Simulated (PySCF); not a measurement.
Potential energy curve for SMILES C[SiH3] (CH6Si), singlet. The Si2–H8 bond (Si2 also carries C, H, H; H8 carries nothing else) is varied alone, starting from the PBE0/def2-TZVP optimised geometry. Each curve is given relative to its own lowest point near equilibrium.

| R / Å | A | B | C | D |
|---|---|---|---|---|
| 1.11 | 2.430 | 2.372 | 2.419 | 2.372 |
| 1.19 | 1.342 | 1.305 | 1.319 | 1.305 |
| 1.26 | 0.719 | 0.697 | 0.694 | 0.697 |
| 1.34 | 0.282 | 0.272 | 0.262 | 0.272 |
| 1.40 | 0.100 | 0.096 | 0.086 | 0.096 |
| 1.44 | 0.033 | 0.032 | 0.025 | 0.032 |
| 1.49 | 0.000 | 0.000 | 0.000 | 0.000 |
| 1.55 | 0.020 | 0.020 | 0.031 | 0.020 |
| 1.59 | 0.064 | 0.062 | 0.082 | 0.062 |
| 1.63 | 0.126 | 0.123 | 0.153 | 0.123 |
| 1.73 | 0.348 | 0.336 | 0.396 | 0.336 |
| 1.83 | 0.633 | 0.607 | 0.704 | 0.607 |
| 2.01 | 1.227 | 1.165 | 1.338 | 1.165 |
| 2.23 | 1.990 | 1.866 | 2.137 | 1.866 |
| 2.49 | 2.850 | 2.635 | 2.726 | 2.635 |
| 2.70 | 3.479 | 3.179 | 2.970 | 3.152 |
| 2.97 | 4.192 | 3.771 | 3.131 | 3.565 |
| 3.31 | 4.945 | 4.359 | 3.217 | 3.836 |
| 3.61 | 5.494 | 4.755 | 3.248 | 3.953 |
| 4.04 | 6.125 | 5.171 | 3.265 | 4.028 |
| 4.42 | 6.556 | 5.426 | 3.271 | 4.054 |
| 5.20 | 7.156 | 5.733 | 3.274 | 4.069 |

Energies in eV.

**Question.** Match the curves with the methods restricted B3LYP/cc-pVDZ run with PySCF; restricted wB97X-V/cc-pVDZ (PySCF 2.14.0); UHF/cc-pVDZ run with PySCF; unrestricted B3LYP/cc-pVDZ run with PySCF.

**Answer.** A is RKS-wB97X-V; B is RKS-B3LYP; C is UHF; D is UKS-B3LYP.

The unrestricted determinant behind UKS-B3LYP is spin-contaminated at 2.70 to 5.20 Å (<S²> up to 1.0, against 0.00 for a pure singlet). The unrestricted determinant behind UHF is spin-contaminated at 2.23 to 5.20 Å (<S²> up to 1.0, against 0.00 for a pure singlet). At the longest distance RKS-B3LYP, RKS-wB97X-V leaves fractional charges on the fragments, a sign of delocalisation error or of the restricted form. The restricted form behind RKS-B3LYP, RKS-wB97X-V keeps the bonding electrons paired and can't separate into open-shell fragments.
